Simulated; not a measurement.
# Smallest direct gap on the k points sampled of rock-salt ScN at several levels of theory

No measured gap is used here.

```csv
level (code),value (eV),cell (Å³/atom)
BLYP,0.99,11.40
rVV10,…,11.62
r²SCAN-D4,1.27,11.27
r²SCAN+rVV10,1.27,11.31
HSE06-D3(BJ),…,10.95
PBE0,2.67,11.40
Hartree–Fock,9.50,11.40
```

Problem. Some entries are withheld; supply them.

Solution. 
- rVV10, value (eV): 0.93
- HSE06-D3(BJ), value (eV): 1.92

At these levels the smallest gap is indirect and lower: BLYP 0.09, rVV10 0.03, r²SCAN-D4 0.31, r²SCAN+rVV10 0.30, HSE06-D3(BJ) 0.84, PBE0 1.57, Hartree–Fock 7.97 eV. Computed values are for a static lattice.  Values are at the level's own relaxed cell; BLYP at the measured cell; PBE0 at the measured cell; Hartree–Fock at the measured cell. Cutoffs and k meshes differ between the levels. The program's density-functional and Hartree–Fock values are scalar-relativistic unless marked +SOC, with PAW data made under PBE.
